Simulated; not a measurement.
Computed with an electronic-structure code on PBE0-D4/def2-TZVP structures; ΔE is electronic, products minus reactants. CBS: MP2 limit from def2 TZ/QZ plus the TZ coupled-cluster correction, frozen cores. This one scheme is used for every species. DFT in def2-TZVPP. B3LYP here is the variant with VWN-RPA as its local correlation; programs differ in this. HSE06 is defined as in plane-wave codes. Triplets are unrestricted, without spin–orbit coupling. Each species was taken in one conformer, which may not be the lowest.

Consider the formal loss of a carbene: `CC(O)(Cl)CF` → `[CH2]` (triplet) + `OC(Cl)CF`.

`CC(O)(Cl)CF`:

```xyz
12

C     0.630    1.175    0.477
C    -0.115   -0.130    0.369
O    -1.423    0.069    0.739
Cl    0.675   -1.336    1.505
C    -0.026   -0.720   -1.027
F    -0.865   -1.810   -1.121
H     0.573    1.539    1.502
H     0.167    1.910   -0.184
H     1.678    1.046    0.205
H    -1.915   -0.738    0.542
H     0.991   -1.035   -1.261
H    -0.371    0.029   -1.747
```

`[CH2]` (triplet):

Cartesian coordinates in Å:
```
C 0.088 -0.164 -0.203
H 0.737 -0.188 0.658
H -0.825 0.353 -0.455
```

`OC(Cl)CF`:

```xyz
9

O    -1.404   -0.407   -0.602
C    -0.533   -0.102    0.409
Cl   -0.902    1.516    1.145
C     0.908   -0.118   -0.045
F     1.039    0.685   -1.159
H    -1.179    0.141   -1.364
H    -0.684   -0.821    1.215
H     1.577    0.246    0.736
H     1.177   -1.139   -0.334
```

```json
{"level": "LDA (SPW92)", "ΔE (kJ/mol)": "534.3", "difference from CCSD(T)/CBS": "74.9"}
{"level": "PBE-D4", "ΔE (kJ/mol)": "460.6", "difference from CCSD(T)/CBS": "1.2"}
{"level": "B97M-V", "ΔE (kJ/mol)": "460.3", "difference from CCSD(T)/CBS": "0.9"}
{"level": "PBE0-D4", "ΔE (kJ/mol)": "452.8", "difference from CCSD(T)/CBS": "-6.6"}
{"level": "B3LYP-D4", "ΔE (kJ/mol)": "447.2", "difference from CCSD(T)/CBS": "-12.2"}
{"level": "HSE06-D4", "ΔE (kJ/mol)": "452.9", "difference from CCSD(T)/CBS": "-6.5"}
{"level": "revPBE", "ΔE (kJ/mol)": "423.1", "difference from CCSD(T)/CBS": "-36.3"}
{"level": "BLYP", "ΔE (kJ/mol)": "428.6", "difference from CCSD(T)/CBS": "-30.8"}
{"level": "r2SCAN", "ΔE (kJ/mol)": "434.1", "difference from CCSD(T)/CBS": "-25.3"}
{"level": "HSE06", "ΔE (kJ/mol)": "446.4", "difference from CCSD(T)/CBS": "-13.0"}
{"level": "SCS-MP2/def2-TZVPP", "ΔE (kJ/mol)": "460.4", "difference from CCSD(T)/CBS": "1.0"}
{"level": "CCSD(T)/def2-TZVPP", "ΔE (kJ/mol)": "447.6", "difference from CCSD(T)/CBS": "-11.8"}
{"level": "HF/def2-QZVPP", "ΔE (kJ/mol)": "304.2", "difference from CCSD(T)/CBS": "-155.2"}
{"level": "MP2/def2-QZVPP", "ΔE (kJ/mol)": "469.3", "difference from CCSD(T)/CBS": "9.9"}
{"level": "SCS-MP2/def2-QZVPP", "ΔE (kJ/mol)": "468.4", "difference from CCSD(T)/CBS": "9.0"}
{"level": "CCSD/CBS(def2)", "ΔE (kJ/mol)": "446.7", "difference from CCSD(T)/CBS": "-12.7"}
{"level": "CCSD(T)/CBS", "ΔE (kJ/mol)": "459.4", "difference from CCSD(T)/CBS": "0"}
```

Largest T1 diagnostic among the species: 0.011.

From r2SCAN to r2SCAN0 (25 % exact exchange), in def2-TZVPP and without D4, ΔE moves by −4.8 kJ/mol. At CCSD(T), def2-SVP lies −11.6 kJ/mol from the extrapolated value and def2-TZVPP −11.8 kJ/mol.

CCSD(T)/CBS has its own doubt, a few kJ/mol and more with outer-core shells, so smaller differences from it don't rank the levels.

Wall times of runs on species here (3 to 12 atoms): PBE-D4/def2-TZVPP single point (3 runs), 0.5 to 1.8 s each on 2 to 4 threads; B3LYP-D4/def2-TZVPP single point (3 runs), 0.66 to 3.4 s each on 2 to 4 threads; B97M-V/def2-TZVPP single point (3 runs), 1.1 to 4.9 s each on 2 to 4 threads; CCSD(T)/def2-QZVPP single point, 5.5 s on 2 threads; PBE0-D4/def2-TZVP relaxation (3 runs), 2.4 to 21 s each on 2 to 4 threads; PBE0-D4/def2-TZVP vibrational analysis (3 runs), 1.9 s to 2.2 min each on 2 to 4 threads. They ran on various AMD EPYC and Intel Xeon processors. The hosts were shared, and the program was a development build.
